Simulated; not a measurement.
# C3H4FN: rigid torsion scan in Python

Wanted for C3H4FN: a rigid torsion scan. SMILES: N#CCCF.

Computed with an electronic-structure code, driven from Python. The levels of theory stand in the script.

## (1) Starting point

Bond lengths: N1–C2 1.160 Å, C2–C3 1.466 Å, C3–C4 1.514 Å, C4–F5 1.360 Å, C3–H6 1.095 Å, C3–H7 1.095 Å, C4–H8 1.094 Å, C4–H9 1.095 Å. Angles: N1–C2–C3 178.4°, C2–C3–C4 110.7°, C2–C3–H6 109.6°, C2–C3–H7 109.2°, C4–C3–H6 109.8°, C4–C3–H7 109.5°, H6–C3–H7 107.9°, C3–C4–F5 109.3°, C3–C4–H8 110.5°, C3–C4–H9 112.7°, F5–C4–H8 107.2°, F5–C4–H9 108.2°, H8–C4–H9 108.8°.

The script holds or builds the structure itself.

## (2) The script

Input file c3h4fn_torsion.py:

```python
"""Rigid torsion scan of C3H4FN."""

import dft as az
from ase import Atoms

BASIS = "6-31G*"
XC = "pbe0"
FORCE_TOL = 0.02
METHOD = "mp2"

atoms = Atoms(["N", "C", "C", "C", "F", "H", "H", "H", "H"], positions=[
    (2.5147, -0.7315, 0.0039),
    (1.5072, -0.1599, 0.0705),
    (0.247, 0.5871, 0.1258),
    (-0.927, -0.3175, -0.1855),
    (-1.1424, -1.1514, 0.8675),
    (0.1229, 1.0261, 1.1214),
    (0.2807, 1.4056, -0.6013),
    (-1.8389, 0.2708, -0.3237),
    (-0.7641, -0.9292, -1.0785),
])

# start the scan from a relaxed geometry
first = (
    az.Crystal.molecule_from_ase(atoms).calculation()
    .basis(gaussian=BASIS)
    .functional(XC)
    .relax(force_tolerance=FORCE_TOL, max_steps=80)
)
atoms.positions = first.run().report["positions_ang"]

start = atoms.get_dihedral(1, 2, 3, 4)
energies = {}
for turn in range(0, 360, 40):
    turned = atoms.copy()
    turned.set_dihedral(1, 2, 3, 4, start + turn, indices=[3, 4, 7, 8])
    base = az.Crystal.molecule_from_ase(turned).calculation().basis(gaussian=BASIS).correlation(METHOD)
    energies[round((start + turn) % 360)] = base.run().report["free_energy_ev"]
floor = min(energies.values())
print("dihedral C1-C2-C3-F4 (deg)   E - E(min) (kJ/mol)")
for angle, e in sorted(energies.items()):
    print(f"{angle:8d} {96.485332 * (e - floor):14.3f}  " + "#" * int(30 * (e - floor) / max(max(energies.values()) - floor, 1e-9)))
```

## (3) Running it

Command:

```sh
python c3h4fn_torsion.py
```

Output:

```text
dihedral C1-C2-C3-F4 (deg)   E - E(min) (kJ/mol)
      23         15.579  #########################
      63          0.374
     103         13.918  ######################
     143         11.245  ##################
     183          0.000
     223         13.646  ######################
     263         12.170  ###################
     303          0.882  #
     343         18.526  ##############################
```

It took 32 s on 1 thread of Arm Neoverse V1, shared host; peak memory 0.23 GiB.

## (4) The relaxation of run 0, step by step

Relaxation path:

```
step  energy from step 1 (eV)  largest force component (eV/Å)
   1                   0.0000                          0.5250
   2                  -0.0236                          0.1548
   3                  -0.0273                          0.0625
   4                  -0.0287                          0.0657
   5                  -0.0291                          0.0269
   6                  -0.0292                          0.0048
```

Step 1 is the start.

Before: Bond lengths: N1–C2 1.160 Å, C2–C3 1.466 Å, C3–C4 1.514 Å, C4–F5 1.360 Å, C3–H6 1.095 Å, C3–H7 1.095 Å, C4–H8 1.094 Å, C4–H9 1.095 Å. Angles: N1–C2–C3 178.4°, C2–C3–C4 110.7°, C2–C3–H6 109.6°, C2–C3–H7 109.2°, C4–C3–H6 109.8°, C4–C3–H7 109.5°, H6–C3–H7 107.9°, C3–C4–F5 109.3°, C3–C4–H8 110.5°, C3–C4–H9 112.7°, F5–C4–H8 107.2°, F5–C4–H9 108.2°, H8–C4–H9 108.8°.

After: Bond lengths: N1–C2 1.159 Å, C2–C3 1.459 Å, C3–C4 1.523 Å, C4–F5 1.372 Å, C3–H6 1.096 Å, C3–H7 1.097 Å, C4–H8 1.096 Å, C4–H9 1.095 Å. Angles: N1–C2–C3 179.3°, C2–C3–C4 112.7°, C2–C3–H6 108.9°, C2–C3–H7 108.9°, C4–C3–H6 109.3°, C4–C3–H7 109.5°, H6–C3–H7 107.4°, C3–C4–F5 109.6°, C3–C4–H8 109.4°, C3–C4–H9 110.9°, F5–C4–H8 109.0°, F5–C4–H9 108.9°, H8–C4–H9 109.1°.

Run 0 is this relaxation; the runs after it count from 1.

## (5) What each run gave

One row for each of the 9 runs:

```
run  turn (°)  energy from run 4 (eV)  iterations in all  CPU time (s)
  1         0                  0.0039                 13          0.99
  2        40                  0.1442                 13          0.98
  3        80                  0.1165                 13          0.98
  4       120                  0.0000                 13          0.97
  5       160                  0.1414                 13          0.98
  6       200                  0.1261                 13          0.99
  7       240                  0.0091                 13             1
  8       280                  0.1920                 13             1
  9       320                  0.1615                 13             1
```

## (6) Summary of results

```
              quantity     value
         runs compared         9
       range of energy  0.192 eV
lowest point, turn (°)       120
```

The lowest point lies at a turn of 120°, the highest 0.192 eV (18.5 kJ/mol) above it at 280°. The grid can miss the true lowest and highest points, and the rest of the molecule is held rigid. Run 0: After 5 moves the largest shift is 0.127 Å, of atom 5 (F). The scan is rigid and the energies are electronic, in a modest basis. With rigid groups the curve can differ much from the relaxed path, the start wasn't checked as a minimum of this torsion, and equivalent turns needn't return to the same energy. The start is relaxed with a density functional and scanned with the wavefunction method, so it isn't exactly that method's minimum.
